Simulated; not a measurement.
Job for the program: R-CCSD(T)/aug-cc-pVDZ on H2O (SMILES O) with ghost functions.

Input:
```yaml
crystal:
  periodic: [false, false, false]
  atoms:
    - {symbol: O, position_ang: [0.94141999, 0.08063314, 2.47672263]}
    - {symbol: H, position_ang: [0.57033749, -0.79574738, 2.65206878]}
    - {symbol: H, position_ang: [0.30577096, 0.73560710, 2.79757694]}
basis:
  gaussian:
    orbitals: aug-cc-pVDZ
    ghost_atoms:
      - {symbol: B, position_ang: [1.22284798, 0.28758192, 0.80215111]}
      - {symbol: Ge, position_ang: [-0.61922060, -0.01846758, -0.12897739]}
      - {symbol: H, position_ang: [2.03320530, -0.56622599, 0.58764307]}
      - {symbol: H, position_ang: [1.62735527, 1.41308246, 0.76436332]}
      - {symbol: H, position_ang: [-0.56440854, 0.02659387, -1.67015228]}
      - {symbol: H, position_ang: [-1.24588378, -1.39665935, 0.23701645]}
      - {symbol: H, position_ang: [-1.70654344, 1.01015974, 0.29427011]}
magnetization: {spin_polarized: false}
correlation: {method: ccsd_t, electrons: outside_noble_gas}
scf: {lower_state_search: off}
```

The log:

```
WARN dft: RAYON_NUM_THREADS=1 ignored (pool sized by the plan → 1); use --threads N
Functional definition: HF
these checks for a lower state are left out or cut short: stability, starts, cluster_reference, orbital_swaps, neighbouring_geometries, increment
integrals: 0.32 GiB planned
1122 factors; integrals over basis functions are off by at most 9.6e-4 eV
mean field: 0.25 GiB planned
mean field evaluation 1: about -2067.3196 eV, gradient 3.3e1 eV
mean field evaluation 2: about -2067.3191 eV, gradient 3.3e1 eV
mean field evaluation 4: about -2069.1810 eV, gradient 1.5e0 eV
mean field evaluation 8: about -2069.1888 eV, gradient 6.0e-4 eV
mean field -2069.18879899 eV, -76.0412858163 hartree, gradient 2.4e-6 eV, S^2 0.000000; 0 other end points of the search recorded, 0 dependent functions left out
1 core orbitals not correlated
reference -2069.18879899 eV, -76.0412858163 hartree; 4, 4 occupied and 140, 140 virtual orbitals, 1122 factors
second order -6.03286415 eV of doubles, -0.00000000 eV of singles
coupled cluster: 0.93 GiB planned
cycle   1  -6.08486414 eV  change   -5.2e-2 eV  update   5.2e-2
cycle   2  -6.20669582 eV  change   -1.2e-1 eV  update   1.4e-2
cycle   3  -6.24308110 eV  change   -3.6e-2 eV  update   7.2e-3
cycle   4  -6.24119260 eV  change    1.9e-3 eV  update   1.4e-3
cycle   5  -6.24074561 eV  change    4.5e-4 eV  update   5.4e-4
cycle   6  -6.24090925 eV  change   -1.6e-4 eV  update   1.5e-4
cycle   7  -6.24088465 eV  change    2.5e-5 eV  update   5.3e-5
cycle   8  -6.24085989 eV  change    2.5e-5 eV  update   1.8e-5
cycle   9  -6.24085539 eV  change    4.5e-6 eV  update   5.8e-6
perturbative correction -0.14981629 eV, -0.0055056471 hartree
Total energy: -2075.57947067 eV, -76.2761386689 hartree
Checks for a lower state left out: stability, starts, cluster_reference, orbital_swaps, neighbouring_geometries, increment
```

The run converged.

Cost: very roughly 18 core-seconds.
